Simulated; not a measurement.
## C4H7N, SMILES C#CCCN: vertical energies of changing the electron count, step by step

With the program through its Python package.

Typed at the interpreter:
```pycon
>>> import dft as az
>>> def energy_of(molecule, charge=0, unpaired=0):
...     calc = (
...         molecule.calculation()
...         .basis(gaussian="def2-SVPD")
...         .functional("cam_b3lyp")
...     )
...     if charge:
...         calc = calc.charge(charge)
...     if unpaired:
...         calc = calc.spin("collinear", total=unpaired)
...     return calc.run(threads=1, backend="cpu").report["free_energy_ev"]
...
>>> mol = (
...     az.Crystal.molecule()
...     .atom("C", (-1.5215, 1.9131, 1.2967))
...     .atom("C", (-0.7404, 1.1334, 1.0147))
...     .atom("C", (0.255, 0.1316, 0.6774))
...     .atom("C", (0.0617, -0.5431, -0.65))
...     .atom("N", (1.017, -1.5439, -1.0111))
...     .atom("H", (-2.3094, 2.7024, 1.526))
...     .atom("H", (0.3586, -0.6166, 1.495))
...     .atom("H", (1.3093, 0.6319, 0.6436))
...     .atom("H", (-0.0748, 0.2087, -1.4056))
...     .atom("H", (-0.9808, -1.0596, -0.5734))
...     .atom("H", (0.7738, -1.9564, -1.8724))
...     .atom("H", (1.9285, -1.0567, -1.107))
... )
>>> # delta-SCF style differences, no relaxation
>>> parent = energy_of(mol, 0, 0)
>>> cation = energy_of(mol, 1, 1)
>>> print(f"E(N)   = {parent:.5f} eV")
E(N)   = -5742.40311 eV
>>> print(f"E(N-1) = {cation:.5f} eV  (1 unpaired)")
E(N-1) = -5732.74375 eV  (1 unpaired)
>>> print(f"vertical ionisation energy {cation - parent:.3f} eV")
vertical ionisation energy 9.659 eV
>>> anion = energy_of(mol, -1, 1)
>>> print(f"E(N+1) = {anion:.5f} eV  (1 unpaired)")
E(N+1) = -5740.46636 eV  (1 unpaired)
>>> print(f"vertical electron affinity {parent - anion:.3f} eV" + ("" if anion < parent else " (unbound in this basis)"))
vertical electron affinity -1.937 eV (unbound in this basis)
>>> print(f"fundamental gap IP - EA = {cation + anion - 2 * parent:.3f} eV")
fundamental gap IP - EA = 11.596 eV
```

At this unrelaxed geometry removing an electron costs 9.66 eV and an added one is unbound in this basis (by 1.94 eV).

Total energies depend on the basis set; only differences at equal settings carry meaning. The geometry is a force-field or estimated start, not a minimum of this method, and the basis set is short of its limit. All parts are taken at fixed geometry, without zero-point energy. At an unrelaxed start these energies can be a whole eV from those at the minimum, and a small affinity can change sign. A negative electron affinity means that the anion is unbound here; its size hangs on the basis and tends to about zero as the basis grows, and so does its part in any gap built on it. Hardware and time: 60 s on 1 thread of Arm Neoverse V2, with other jobs on the host, peak memory 0.71 GiB.
